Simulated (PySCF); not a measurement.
# One shape, several levels: doublet CHFO+

Wanted: a comparison of 4 runs (UHF/3-21G, UB3LYP/6-31G*, U-wB97M-V/def2-TZVPP, UB2PLYP/def2-TZVPP) of doublet CHFO+. 

Program for the calculation: PySCF 2.14.0.

1 further run of the same task is left out (set aside as unsound or not needed). Runs told in other sessions of the task aren't counted.

## Step 1: Starting point

The species is CHFO+ (4 atoms), meant as a doublet with charge +1. As SMILES of the parent species, `O=CF`. The shape is that of a GFN2-xTB optimisation. That shape belongs to the parent species and isn't relaxed for this state.

Bond lengths: O1–C2 1.171 Å, C2–F3 1.341 Å, C2–H4 1.098 Å. Angles: O1–C2–F3 122.3°, O1–C2–H4 129.0°, F3–C2–H4 108.7°.

## Step 2: A single-point energy at UHF/3-21G (run 1)

Contents of job.py:

```python
from pyscf import gto

mol = gto.M(
    atom='''
O     -1.681252     0.370424     1.568435
C     -0.093995     0.138593     0.043331
F      1.104299    -2.061427    -0.342702
H      0.670947     1.552429    -1.269064
''',
    max_memory=1860,
    verbose=3,
    charge=1,
    unit='bohr',
    basis='3-21g',
    spin=1,
)

calc0 = mol.UHF()
calc0.conv_tol = 1e-10
calc0.kernel()
if not calc0.converged:
    calc0 = calc0.newton().run(calc0.mo_coeff, calc0.mo_occ)

energy = calc0.e_tot
print('E = %.10f Eh' % energy)
```

Run with:

```sh
$ OMP_NUM_THREADS=1 python job.py
```

Log:

```text
converged SCF energy = -211.158522048587  <S^2> = 0.77747853  2S+1 = 2.0272923
E = -211.1585220486 Eh
```

Run time: 1.2 s. Hardware: 1 thread of Intel Xeon Platinum 8259CL at 2.50GHz (Skylake/Cascade Lake), shared host; peak memory 0.12 GiB.

## Step 3: A single-point energy at UB3LYP/6-31G(d) (spherical functions) (run 2)

Contents of run.py:

```python
from pyscf import gto, dft

molecule = gto.M(
    atom='''
O     -1.681252     0.370424     1.568435
C     -0.093995     0.138593     0.043331
F      1.104299    -2.061427    -0.342702
H      0.670947     1.552429    -1.269064
''',
    charge=1,
    spin=1,
    max_memory=1860,
    verbose=3,
    basis='6-31g*',
    unit='bohr',
)

calc0 = dft.UKS(molecule, xc='b3lyp')
calc0.conv_tol = 1e-10
calc0.grids.level = 5
calc0.kernel()
if not calc0.converged:
    calc0 = calc0.newton().run(calc0.mo_coeff, calc0.mo_occ)

etot = calc0.e_tot
print(f'total energy: {etot:.8f} hartree')
```

Run with:

```sh
$ OMP_NUM_THREADS=1 python run.py
```

Log:

```text
WARN: HOMO -0.394100305478387 >= LUMO -0.394100305478389

converged SCF energy = -213.303839984389  <S^2> = 0.75618955  2S+1 = 2.00618
total energy: -213.30383998 hartree
```

It took 14 s on 1 thread of Intel Xeon Platinum 8259CL at 2.50GHz (Skylake/Cascade Lake), shared host; peak memory 0.27 GiB.

Run 3 isn't shown in full; the table further down has it.

## Step 4: The energy at UB2PLYP/def2-TZVPP (run 4)

Contents of calc.py:

```python
from pyscf import gto, dft, mp

mol = gto.M(
    atom='''
O     -1.681252     0.370424     1.568435
C     -0.093995     0.138593     0.043331
F      1.104299    -2.061427    -0.342702
H      0.670947     1.552429    -1.269064
''',
    verbose=4,
    spin=1,
    basis='def2-tzvpp',
    charge=1,
    max_memory=1860,
    unit='bohr',
)

myscf = dft.UKS(mol, xc='0.53*HF + 0.47*B88, 0.73*LYP')
myscf.conv_tol = 1e-10
myscf.grids.level = 5
myscf.kernel()
if not myscf.converged:
    myscf = myscf.newton().run(myscf.mo_coeff, myscf.mo_occ)

pt = mp.MP2(myscf, frozen=3).run()
energy = myscf.e_tot + 0.27 * pt.e_corr
print('PT2 part  %.8f' % (0.27 * pt.e_corr))
print('E = %.10f Eh' % energy)
```

Run with:

```sh
$ OMP_NUM_THREADS=1 python calc.py
```

Log:

```text
PySCF version 2.14.0

[... 55 lines left out ...]
WARN: HOMO -0.407610719297764 >= LUMO -0.407610719297761
[... 62 lines left out ...]
converged SCF energy = -213.08231693529  <S^2> = 0.76160369  2S+1 = 2.0115702
[... 1 line left out ...]
******** <class 'pyscf.mp.ump2.UMP2'> ********
nocc = (np.int64(9), np.int64(8)), nmo = (104, 104)
frozen orbitals 3
E(UMP2) = -213.775748773695  E_corr = -0.693431838404983
E(SCS-UMP2) = -213.758956100901  E_corr = -0.676639165610524
E_corr(same-spin) = -0.179398892856295
E_corr(oppo-spin) = -0.514032945548688
PT2 part  -0.18722660
E = -213.2695435317 Eh
```

It took 41 s on 1 thread of Intel Xeon Platinum 8259CL at 2.50GHz (Skylake/Cascade Lake), shared host; peak memory 0.55 GiB.

## Step 5: Overview of the runs

| run | level | integration grid | nlc grid | energy (Eh) | HOMO energy (eV) | LUMO energy (eV) | ⟨S²⟩ | wall time |
| --- | --- | --- | --- | --- | --- | --- | --- | --- |
| 1 | UHF/3-21G | – | – | -211.158522 | -25.32 | -9.07 | 0.777 | 1.2 s |
| 2 | UB3LYP/6-31G* (spherical functions) | 5 | – | -213.303840 | -20.14 | -15.89 | 0.756 | 14 s |
| 3 | U-wB97M-V/def2-TZVPP | 5 | 1 | -213.345779 | -23.09 | -13.09 | 0.757 | 2.3 min |
| 4 | UB2PLYP/def2-TZVPP | 5 | – | -213.269544 | -22.60 | -13.10 | 0.762 | 41 s |

## Step 6: Summary of results

| quantity | value |
| --- | --- |
| run 4: total energy | -213.26954 Eh |
| run 4: HOMO energy (SCF part's orbitals) (highest over α and β) | -22.60 eV |
| run 4: LUMO energy (SCF part's orbitals) (lowest over α and β) | -13.10 eV |
| run 4: ⟨S²⟩ | 0.762 |

Totals of different functionals can't be ranked against each other. All runs together took 3.2 min, the longest 2.3 min.
